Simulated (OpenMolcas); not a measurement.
# N2H (dinitrogen monohydride): a chain of runs, part 2 of 2

OpenMolcas 26.06. The steps go on from the part before.

**5. A single-point energy at SC-NEVPT2(5,5)/STO-3G (run 4)**

step4.inp

```
* HN2 NEVPT2

&gateway
 baslib = $CurrDir
 coord
 3
 bohr
 N      1.45967737    -1.68796196     0.62390253
 N     -0.35137946    -0.82802319    -0.27931097
 H     -0.89202632     1.56057363    -0.32593996
 basis = STO-3G
 group = NoSym

&seward

&rasscf
 fileorb = $CurrDir/step2.RasOrb
 spin = 2
 nactel = 5 0 0
 inactive = 5
 ras2 = 5
 orblisting = Nothing

&caspt2
 sc-nevpt2
 frozen = 2
```

The basis set STO-3G is read from a file made from the Basis Set Exchange's data (not shown).

Command:

```bash
$ export MOLCAS_MEM=1860
$ pymolcas step4.inp > step4.log
```

Log (excerpt; [...] marks lines left out):

```text
--- Start Module: gateway ---
[...]
--- Stop Module: gateway /rc=_RC_ALL_IS_WELL_ ---
[...]
      Basis functions           11
[...]
--- Start Module: rasscf ---
[...]
      Number of active orbitals                  5
[...]
      Spin quantum number                      0.5
[...]
      Active orbitals                            5
[...]
      Number of CSFs                            75
[...]
      Number of root(s) required                 1
[...]
      Convergence after  4 iterations
[...]
      printout of CI-coefficients larger than  0.05 for root  1
      energy=    -108.044739
      conf/sym  11111     Coeff  Weight
             1  22u00  -0.95075 0.90392
             9  u2d0u  -0.14568 0.02122
            19  u2u0d  -0.08406 0.00707
            20  uu2d0  -0.05085 0.00259
            30  20u20  -0.18328 0.03359
            36  uduud  -0.06922 0.00479
[...]
      Natural orbitals and occupation numbers for root  1
      sym 1:   1.931074   1.906174   1.001853   0.094316   0.066583
      ************************************************************************************************************************
      *                                                    Final results                                                     *
[...]
::    RASSCF root number  1 Total energy:   -108.04473934
[...]
      Total electronic charge=   15.000000
      Total            charge=   -0.000000
[...]
      Dipole Moment (debye):
      Origin of the operator (angstrom)=    0.2667   -0.6139    0.0820
                   X= -3.1099E-01               Y=  1.2488E+00               Z= -3.9913E-02           Total=  1.2876E+00
      Quadrupole Moment (debye*angstrom):
[...]
--- Stop Module: rasscf /rc=_RC_ALL_IS_WELL_ ---
--- Start Module: caspt2 ---
[...]
 ###    WARNING: User changed nr of frozen orbitals.                         ###
 ###############################################################################
[...]
      E2 (Variational):          -0.0511039439
[...]
      E2 (Variational):          -0.0506199228
      Total energy:            -108.0953592630
[...]
      Reference weight:           0.97985
[...]
::    SC-NEVPT2 Root  1     Total energy:   -108.09535926
[...]
--- Stop Module: caspt2 /rc=_RC_ALL_IS_WELL_ ---
[...]
```

It took 1.8 s on 1 thread of Arm Neoverse V1, shared host; peak memory 0.37 GiB.

**6. The energy at MRCI(5,5)/STO-3G (run 5)**

step5.inp

```
* HN2 MRCI

&GATEWAY
 BasLib=$CurrDir
 Coord
 3
 bohr
 N      1.45967737    -1.68796196     0.62390253
 N     -0.35137946    -0.82802319    -0.27931097
 H     -0.89202632     1.56057363    -0.32593996
 Basis=STO-3G
 Group=NoSym

&SEWARD

&RASSCF
 FileOrb=$CurrDir/step2.RasOrb
 Spin=2
 Nactel=5 0 0
 Inactive=5
 Ras2=5
 OrbListing=Nothing

&MOTRA
 LumOrb
 Frozen=2

&GUGA
 Electrons=11
 Spin=2
 Inactive=3
 Active=5
 CIAll=1

&MRCI
 SDCI
```

The basis set STO-3G is read from a file made from the Basis Set Exchange's data (not shown).

Command:

```bash
$ export MOLCAS_MEM=1860
$ pymolcas step5.inp > step5.log
```

Log (excerpt; [...] marks lines left out):

```text
--- Start Module: gateway ---
[...]
--- Stop Module: gateway /rc=_RC_ALL_IS_WELL_ ---
[...]
      Basis functions           11
[...]
      Number of active orbitals                  5
[...]
      Spin quantum number                      0.5
[...]
      Active orbitals                            5
[...]
      Number of CSFs                            75
[...]
      Number of root(s) required                 1
[...]
      Convergence after  4 iterations
[...]
      printout of CI-coefficients larger than  0.05 for root  1
      energy=    -108.044739
      conf/sym  11111     Coeff  Weight
             1  22u00  -0.95075 0.90392
             9  u2d0u  -0.14568 0.02122
            19  u2u0d  -0.08406 0.00707
            20  uu2d0  -0.05085 0.00259
            30  20u20  -0.18328 0.03359
            36  uduud  -0.06922 0.00479
[...]
      Natural orbitals and occupation numbers for root  1
      sym 1:   1.931074   1.906174   1.001853   0.094316   0.066583
      ************************************************************************************************************************
      *                                                    Final results                                                     *
[...]
::    RASSCF root number  1 Total energy:   -108.04473934
[...]
      Dipole Moment (debye):
      Origin of the operator (angstrom)=    0.2667   -0.6139    0.0820
                   X= -3.1099E-01               Y=  1.2488E+00               Z= -3.9913E-02           Total=  1.2876E+00
      Quadrupole Moment (debye*angstrom):
[...]
      *** WARNING: Default frozen orbitals is overwritten by user input.
      *** Default values:   2
[...]
--- Start Module: guga ---
[...]
--- Stop Module: guga /rc=_RC_ALL_IS_WELL_ ---
--- Start Module: mrci ---
[...]
       (But an ACPF correction will be computed)
       USE THE DEFAULT ACPF G-VALUE GFAC=  0.18181818181818182
[...]
                      CI ENERGY:  -108.11167396
[...]
                ACPF CORRECTION:    -0.00273771
[...]
      Total electronic charge=   15.000000
      Total            charge=    0.000000
[...]
     ACPF CORRECTION:     -0.00273771
[...]
  CI State   1     Total energy:   -108.11167396     QDav:     -0.00337679     QACPF:     -0.00273771
[...]
--- Stop Module: mrci /rc=_RC_ALL_IS_WELL_ ---
[...]
```

It took 3.3 s on 1 thread of Arm Neoverse V1, shared host; peak memory 0.37 GiB.

**7. Summary of results**

What follows sums up all 2 parts.

| quantity | value |
| --- | --- |
| run 1, UHF/STO-3G: total energy | -107.96224 Eh |
| run 1, UHF/STO-3G: dipole moment | 1.52 D |
| run 1, UHF/STO-3G: HOMO energy (highest over α and β) | -8.23 eV |
| run 1, UHF/STO-3G: LUMO energy (lowest over α and β) | 6.98 eV |
| run 1, UHF/STO-3G: ⟨S²⟩ | 1.019 |
| run 2, CASSCF(5,5)/STO-3G: total energy | -108.04474 Eh |
| run 2, CASSCF(5,5)/STO-3G: dipole moment (CASSCF density) | 1.29 D |
| run 4, SC-NEVPT2(5,5)/STO-3G: total energy | -108.09536 Eh |
| run 4, SC-NEVPT2(5,5)/STO-3G: dipole moment (CASSCF density) | 1.29 D |
| run 5, MRCI(5,5)/STO-3G: total energy | -108.11167 Eh |
| run 5, MRCI(5,5)/STO-3G: dipole moment (CASSCF density) | 1.29 D |
| run 3, CASPT2(5,5)/STO-3G | no result (crashed) |

In words: ⟨S²⟩ (run 1, UHF/STO-3G) is 1.02 where a pure doublet has 0.75: the reference is spin-contaminated. Mulliken charges (run 1, UHF/STO-3G) run from -0.10 on N2 to +0.12 on H3. Mulliken charges (run 2, CASSCF(5,5)/STO-3G) run from -0.08 on N2 to +0.10 on H3; they depend strongly on the basis. 1 of the 5 runs did not end normally.
